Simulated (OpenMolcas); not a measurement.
# C3H4F2 (SMILES C/C(F)=C/F), step by step

We compute the energy (HF/ANO-RCC-MB), then the energy (CASSCF(2,2)/ANO-RCC-VDZP), then the energy along one coordinate (CASPT2(2,2)/ANO-RCC-VDZP), then an energy scan (SC-NEVPT2(2,2)/ANO-RCC-VDZP), then an energy scan (MC-PDFT[tPBE](2,2)/ANO-RCC-VDZP) of C3H4F2. 

Program for the calculation: OpenMolcas 26.06.

## Step 1: The structure to begin with

C3H4F2: 9 atoms, total charge 0, spin state singlet. SMILES: `C/C(F)=C/F`. Geometry: relaxed at PBE0-D4/def2-TZVP.

Bond lengths: C1–C2 1.478 Å, C2–F3 1.339 Å, C2–C4 1.324 Å, C4–F5 1.333 Å, C1–H6 1.093 Å, C1–H7 1.093 Å, C1–H8 1.090 Å, C4–H9 1.081 Å. Some angles: C1–C2–F3 114.4°, C1–C2–C4 126.0°, F3–C2–C4 119.7°, C2–C4–F5 122.3°, C2–C1–H6 110.5°, C2–C1–H7 110.5°, C2–C1–H8 110.6°, C2–C4–H9 123.1°, F5–C4–H9 114.6°, H6–C1–H7 107.8°.

## Step 2: A single-point energy at HF/ANO-RCC-MB (DKH2) (run 1)

coord.xyz reads:

```xyz
9

C      0.766000    -0.538500     0.678800
C      0.118800     0.302000    -0.350000
F      0.973700     0.962100    -1.142100
C     -1.184900     0.440400    -0.533100
F     -1.690600     1.221500    -1.488200
H      1.405700    -1.291600     0.210700
H      1.392600     0.072900     1.333800
H      0.016700    -1.045800     1.286400
H     -1.924000    -0.065400     0.072700
```

step1.input reads:

```
>>> EXPORT MOLCAS_PRINT=2
&GATEWAY
COORD=coord.xyz
BASIS=ANO-RCC-MB
GROUP=NoSym
&SEWARD
&SCF
PRORBITALS=0
&LOCALISATION
OCCUPIED
FREEZE
PIPEK-MEZEY
&LOCALISATION
FILEORB=$Project.LocOrb
VIRTUAL
PIPEK-MEZEY
```

Launch:

```bash
$ export MOLCAS_MEM=1860
$ pymolcas step1.input > step1.log
```

Log:

```text
--- Start Module: gateway ---
[...]
--- Stop Module: gateway /rc=_RC_ALL_IS_WELL_ ---
[...]
      Basis functions           29
[...]
       Convergence after  10 Iterations
[...]
::    Total SCF energy                               -314.7726324312
[...]
      Total spin, S                                     0.0000000000
[...]
      Total electronic charge=   40.000000
      Total            charge=   -0.000000
[...]
      Dipole Moment (debye):
      Origin of the operator (angstrom)=   -0.2092    0.5329   -0.6343
                   X= -4.0050E-04               Y= -2.1654E+00               Z=  2.6309E+00           Total=  3.4074E+00
      Quadrupole Moment (debye*angstrom):
[...]
--- Start Module: localisation ---
[...]
--- Stop Module: localisation /rc=_RC_ALL_IS_WELL_ ---
--- Start Module: localisation ---
[...]
--- Stop Module: localisation /rc=_RC_ALL_IS_WELL_ ---
[...]
```

It took 2.6 s on 1 thread of Intel Xeon 6975P-C (Granite Rapids), shared host; peak memory 0.41 GiB.

## Step 3: The energy at CASSCF(2,2)/ANO-RCC-VDZP (DKH2, RICD fitting) (run 2)

coord.xyz is that of step 2.

step2.inp reads:

```
>>> EXPORT MOLCAS_PRINT=2

&GATEWAY
  COORD=coord.xyz
  BASIS=ANO-RCC-MB
  GROUP=NoSym

&SEWARD

&RASSCF
  FILEORB=$CurrDir/step1.LocOrb
  ALTER=2
  1 19 20
  1 21 22
  SPIN=1
  NACTEL=2 0 0
  INACTIVE=19
  RAS2=2
  ORBLISTING=Nothing
>>> COPY $Project.RunFile RUNFIL1
>>> COPY $Project.RasOrb INPORB

&GATEWAY
  COORD=coord.xyz
  BASIS=ANO-RCC-VDZP
  GROUP=NoSym
  RICD

&SEWARD
>>> COPY $Project.RunFile RUNFIL2

&EXPBAS

&RASSCF
  FILEORB=$Project.ExpOrb
  SPIN=1
  NACTEL=2 0 0
  INACTIVE=19
  RAS2=2
  ORBLISTING=Nothing
  ORBAPPEAR=Compact
```

Launch:

```bash
$ export MOLCAS_MEM=1860
$ pymolcas step2.inp > step2.log
```

Log:

```text
--- Start Module: gateway ---
[...]
--- Stop Module: gateway /rc=_RC_ALL_IS_WELL_ ---
[...]
      Basis functions           29
[...]
      Number of active orbitals                  2
[...]
      Spin quantum number                      0.0
[...]
      Active orbitals                            2
[...]
      Number of CSFs                             3
[...]
      Number of root(s) required                 1
[...]
      Convergence after  9 iterations
[...]
      printout of CI-coefficients larger than  0.05 for root  1
      energy=    -314.791651
      conf/sym  11     Coeff  Weight
             1  20   0.99455 0.98914
             3  02  -0.10422 0.01086
      Natural orbitals and occupation numbers for root  1
      sym 1:   1.978274   0.021726
      ************************************************************************************************************************
      *                                                    Final results                                                     *
[...]
::    RASSCF root number  1 Total energy:   -314.79165098
[...]
      Basis functions           90
[...]
--- Start Module: expbas ---
[...]
--- Stop Module: expbas /rc=_RC_ALL_IS_WELL_ ---
--- Start Module: rasscf ---
[...]
      Convergence after 15 iterations
[...]
      Natural orbitals and occupation numbers for root  1
      sym 1:   1.979065   0.020935
      ************************************************************************************************************************
      *                                                    Final results                                                     *
[...]
::    RASSCF root number  1 Total energy:   -315.13091829
[...]
      Total electronic charge=   40.000000
      Total            charge=   -0.000000
[...]
      Dipole Moment (debye):
      Origin of the operator (angstrom)=   -0.2092    0.5329   -0.6343
                   X=  6.5525E-02               Y= -2.1242E+00               Z=  2.5817E+00           Total=  3.3440E+00
      Quadrupole Moment (debye*angstrom):
[...]
--- Stop Module: rasscf /rc=_RC_ALL_IS_WELL_ ---
[...]
```

It took 7.8 s on 1 thread of Intel Xeon 6975P-C (Granite Rapids), shared host; peak memory 0.41 GiB.

## Step 4: An energy scan at CASPT2(2,2)/ANO-RCC-VDZP (DKH2, RICD fitting, ipea shift 0.25 Eh, pt2 variant SS) (run 3)

step3.input reads:

```
* C3H4F2 CASPT2
>>> COPY $CurrDir/step2.RasOrb $Project.RasOrb
>>> ForEach K in (1, 2, 3, 4, 5, 6, 7, 8, 9)
&GATEWAY
Coord=$CurrDir/point$K.xyz
Basis=ANO-RCC-VDZP
Group=NoSym
RICD
&SEWARD
&RASSCF
FileOrb=$Project.RasOrb
Spin=1
Nactel=2 0 0
Inactive=19
Ras2=2
OrbListing=Nothing
OrbAppear=Compact
&CASPT2
Imaginary=0.2
Frozen=5
>>> EndDo
```

Launch:

```bash
$ export MOLCAS_MEM=1860
$ pymolcas step3.input > step3.log
```

Log:

```text
[...]
      Basis functions           90
[...]
      Number of active orbitals                  2
[...]
      Spin quantum number                      0.0
[...]
      Active orbitals                            2
[...]
      Number of CSFs                             3
[...]
      Number of root(s) required                 1
[...]
      Convergence after 11 iterations
[...]
      printout of CI-coefficients larger than  0.05 for root  1
      energy=    -315.110085
      conf/sym  11     Coeff  Weight
             1  20   0.99700 0.99400
             3  02  -0.07746 0.00600
      Natural orbitals and occupation numbers for root  1
      sym 1:   1.988000   0.012000
      ************************************************************************************************************************
      *                                                    Final results                                                     *
[...]
::    RASSCF root number  1 Total energy:   -315.11008517
[...]
      E2 (Variational):          -0.7623817768
[...]
::    CASPT2 Root  1     Total energy:   -315.87246694
[...]
      Convergence after 12 iterations
[...]
      Natural orbitals and occupation numbers for root  1
      sym 1:   1.979099   0.020901
      ************************************************************************************************************************
      *                                                    Final results                                                     *
[...]
      Convergence after 19 iterations
[...]
      Natural orbitals and occupation numbers for root  1
      sym 1:   1.673444   0.326556
      ************************************************************************************************************************
      *                                                    Final results                                                     *
[...]
      Convergence after 19 iterations
[...]
      Natural orbitals and occupation numbers for root  1
      sym 1:   1.401422   0.598578
      ************************************************************************************************************************
      *                                                    Final results                                                     *
[...]
      Convergence after 19 iterations
[...]
      Natural orbitals and occupation numbers for root  1
      sym 1:   1.167076   0.832924
      ************************************************************************************************************************
      *                                                    Final results                                                     *
[...]
::    RASSCF root number  1 Total energy:   -314.97580238
[...]
::    CASPT2 Root  1     Total energy:   -315.70507356
[...]
      Convergence after 28 iterations
[...]
      Natural orbitals and occupation numbers for root  1
      sym 1:   1.036834   0.963166
      ************************************************************************************************************************
      *                                                    Final results                                                     *
[...]
::    RASSCF root number  1 Total energy:   -314.97417904
[...]
      Dipole Moment (debye):
      Origin of the operator (angstrom)=   -1.5026   -0.4657    0.5640
                   X=  6.9794E-01               Y= -1.6440E+00               Z=  2.0056E+00           Total=  2.6856E+00
      Quadrupole Moment (debye*angstrom):
[...]
      E2 (Variational):          -0.7265929433
      Total energy:            -315.7007719798
[...]
      Reference weight:           0.81976
[...]
::    CASPT2 Root  1     Total energy:   -315.70077198
[...]
```

Wall time 68 s (1 thread of Intel Xeon 6975P-C (Granite Rapids), shared host); peak memory 0.082 GiB.

The scan, from its lowest point:

```tsv
F3–C2 (Å)	energy (kJ/mol)
1.205	56.7
1.339	0.0
1.473	21.5
1.674	107.1
1.942	236.1
2.277	366.7
2.679	456.5
3.215	496.2
4.018	507.5
```

## Step 5: The energy along one coordinate at SC-NEVPT2(2,2)/ANO-RCC-VDZP (DKH2, RICD fitting, pt2 variant SC-NEVPT2) (run 4)

step4.inp reads:

```
* C3H4F2 NEVPT2
>>> EXPORT MOLCAS_PRINT=2
>>> COPY $CurrDir/step2.RasOrb $Project.RasOrb
>>> ForEach K in (1, 2, 3, 4, 5, 6, 7, 8, 9)

&GATEWAY
 COORD=$CurrDir/point$K.xyz
 BASIS=ANO-RCC-VDZP
 GROUP=NoSym
 RICD

&SEWARD

&RASSCF
 FILEORB=$Project.RasOrb
 SPIN=1
 NACTEL=2 0 0
 INACTIVE=19
 RAS2=2
 ORBLISTING=Nothing
 ORBAPPEAR=Compact

&CASPT2
 SC-NEVPT2
 FROZEN=5
>>> EndDo
```

Launch:

```bash
$ export MOLCAS_MEM=1860
$ pymolcas step4.inp > step4.log
```

Log:

```text
--- Start Module: gateway ---
[...]
--- Stop Module: gateway /rc=_RC_ALL_IS_WELL_ ---
[...]
      Basis functions           90
[...]
      Number of active orbitals                  2
[...]
      Spin quantum number                      0.0
[...]
      Active orbitals                            2
[...]
      Number of CSFs                             3
[...]
      Number of root(s) required                 1
[...]
      Convergence after 11 iterations
[...]
      printout of CI-coefficients larger than  0.05 for root  1
      energy=    -315.110085
      conf/sym  11     Coeff  Weight
             1  20   0.99700 0.99400
             3  02  -0.07746 0.00600
      Natural orbitals and occupation numbers for root  1
      sym 1:   1.988000   0.012000
      ************************************************************************************************************************
      *                                                    Final results                                                     *
[...]
::    RASSCF root number  1 Total energy:   -315.11008517
[...]
      E2 (Variational):          -0.7582431632
[...]
::    SC-NEVPT2 Root  1     Total energy:   -315.86822915
[...]
      Convergence after 12 iterations
[...]
      Natural orbitals and occupation numbers for root  1
      sym 1:   1.979099   0.020901
      ************************************************************************************************************************
      *                                                    Final results                                                     *
[...]
      Convergence after 19 iterations
[...]
      Natural orbitals and occupation numbers for root  1
      sym 1:   1.673444   0.326556
      ************************************************************************************************************************
      *                                                    Final results                                                     *
[...]
      Convergence after 19 iterations
[...]
      Natural orbitals and occupation numbers for root  1
      sym 1:   1.401422   0.598578
      ************************************************************************************************************************
      *                                                    Final results                                                     *
[...]
      Convergence after 19 iterations
[...]
      Natural orbitals and occupation numbers for root  1
      sym 1:   1.167076   0.832924
      ************************************************************************************************************************
      *                                                    Final results                                                     *
[...]
::    RASSCF root number  1 Total energy:   -314.97580238
[...]
::    SC-NEVPT2 Root  1     Total energy:   -315.69849360
[...]
--- Start Module: rasscf ---
[...]
      Convergence after 28 iterations
[...]
      Natural orbitals and occupation numbers for root  1
      sym 1:   1.036834   0.963166
      ************************************************************************************************************************
      *                                                    Final results                                                     *
[...]
::    RASSCF root number  1 Total energy:   -314.97417904
[...]
      Total electronic charge=   40.000000
      Total            charge=   -0.000000
[...]
--- Stop Module: rasscf /rc=_RC_ALL_IS_WELL_ ---
[...]
      E2 (Variational):          -0.7205094634
      Total energy:            -315.6946884999
[...]
      Reference weight:           0.82036
[...]
::    SC-NEVPT2 Root  1     Total energy:   -315.69468850
[...]
```

It took 59 s on 1 thread of Intel Xeon 6975P-C (Granite Rapids), shared host; peak memory 0.082 GiB.

The scan, from its lowest point:

```tsv
F3–C2 (Å)	energy (kJ/mol)
1.205	63.0
1.339	0.0
1.473	16.9
1.674	100.8
1.942	234.9
2.277	376.5
2.679	470.6
3.215	508.7
4.018	518.7
```

## Step 6: An energy scan at MC-PDFT[tPBE](2,2)/ANO-RCC-VDZP (DKH2, RICD fitting) (run 5)

step5.inp reads:

```
* C3H4F2 MC-PDFT
>>> COPY $CurrDir/step2.RasOrb $Project.RasOrb
>>> ForEach K in (1, 2, 3, 4, 5, 6, 7, 8, 9)

&GATEWAY
  Coord = $CurrDir/point$K.xyz
  Basis = ANO-RCC-VDZP
  Group = NoSym
  RICD

&SEWARD

&RASSCF
  FileOrb = $Project.RasOrb
  Spin = 1
  Nactel = 2 0 0
  Inactive = 19
  Ras2 = 2
  OrbListing = Nothing
  OrbAppear = Compact

&MCPDFT
  KSDFT = T:PBE
>>> EndDo
```

Launch:

```bash
$ export MOLCAS_MEM=1860
$ pymolcas step5.inp > step5.log
```

Log:

```text
--- Start Module: gateway ---
[...]
--- Stop Module: gateway /rc=_RC_ALL_IS_WELL_ ---
[...]
      Basis functions           90
[...]
      Number of active orbitals                  2
[...]
      Spin quantum number                      0.0
[...]
      Active orbitals                            2
[...]
      Number of CSFs                             3
[...]
      Number of root(s) required                 1
[...]
      Convergence after 11 iterations
[...]
      printout of CI-coefficients larger than  0.05 for root  1
      energy=    -315.110085
      conf/sym  11     Coeff  Weight
             1  20   0.99700 0.99400
             3  02  -0.07746 0.00600
      Natural orbitals and occupation numbers for root  1
      sym 1:   1.988000   0.012000
      ************************************************************************************************************************
      *                                                    Final results                                                     *
[...]
::    RASSCF root number  1 Total energy:   -315.11008517
[...]
::    MCPDFT root number  1 Total energy:   -316.32128278
[...]
      Convergence after 12 iterations
[...]
      Natural orbitals and occupation numbers for root  1
      sym 1:   1.979099   0.020901
      ************************************************************************************************************************
      *                                                    Final results                                                     *
[...]
      Convergence after 19 iterations
[...]
      Natural orbitals and occupation numbers for root  1
      sym 1:   1.673444   0.326556
      ************************************************************************************************************************
      *                                                    Final results                                                     *
[...]
      Convergence after 19 iterations
[...]
      Natural orbitals and occupation numbers for root  1
      sym 1:   1.401422   0.598578
      ************************************************************************************************************************
      *                                                    Final results                                                     *
[...]
      Convergence after 19 iterations
[...]
      Natural orbitals and occupation numbers for root  1
      sym 1:   1.167076   0.832924
      ************************************************************************************************************************
      *                                                    Final results                                                     *
[...]
::    RASSCF root number  1 Total energy:   -314.97580238
[...]
::    MCPDFT root number  1 Total energy:   -316.13550266
[...]
      Convergence after 28 iterations
[...]
      Natural orbitals and occupation numbers for root  1
      sym 1:   1.036834   0.963166
      ************************************************************************************************************************
      *                                                    Final results                                                     *
[...]
::    RASSCF root number  1 Total energy:   -314.97417904
[...]
      Total electronic charge=   40.000000
      Total            charge=   -0.000000
[...]
      Dipole Moment (debye):
      Origin of the operator (angstrom)=   -1.5026   -0.4657    0.5640
                   X=  6.9794E-01               Y= -1.6440E+00               Z=  2.0056E+00           Total=  2.6856E+00
      Quadrupole Moment (debye*angstrom):
[...]
::    MCPDFT root number  1 Total energy:   -316.13177988
[...]
```

It took 71 s on 1 thread of Intel Xeon 6975P-C (Granite Rapids), shared host; peak memory 0.082 GiB.

The scan, from its lowest point:

```tsv
F3–C2 (Å)	energy (kJ/mol)
1.205	55.3
1.339	0.0
1.473	21.8
1.674	107.4
1.942	239.5
2.277	386.6
2.679	496.9
3.215	543.1
4.018	552.8
```

## Step 7: Results

| quantity | value |
| --- | --- |
| run 1, HF/ANO-RCC-MB: total energy | -314.77263 Eh |
| run 1, HF/ANO-RCC-MB: dipole moment | 3.41 D |
| run 1, HF/ANO-RCC-MB: HOMO energy | -11.72 eV |
| run 1, HF/ANO-RCC-MB: LUMO energy | 3.99 eV |
| run 1, HF/ANO-RCC-MB: HOMO–LUMO gap | 15.71 eV |
| run 2, CASSCF(2,2)/ANO-RCC-VDZP: total energy | -315.13092 Eh |
| run 2, CASSCF(2,2)/ANO-RCC-VDZP: dipole moment (CASSCF density) | 3.34 D |
| run 3, CASPT2(2,2)/ANO-RCC-VDZP: lowest energy of the scan | -315.89408 Eh |
| run 4, SC-NEVPT2(2,2)/ANO-RCC-VDZP: lowest energy of the scan | -315.89224 Eh |
| run 5, MC-PDFT[tPBE](2,2)/ANO-RCC-VDZP: lowest energy of the scan | -316.34234 Eh |

What this shows: Mulliken charges (run 2, CASSCF(2,2)/ANO-RCC-VDZP) run from -0.31 on F5 to +0.32 on C2; they depend strongly on the basis.
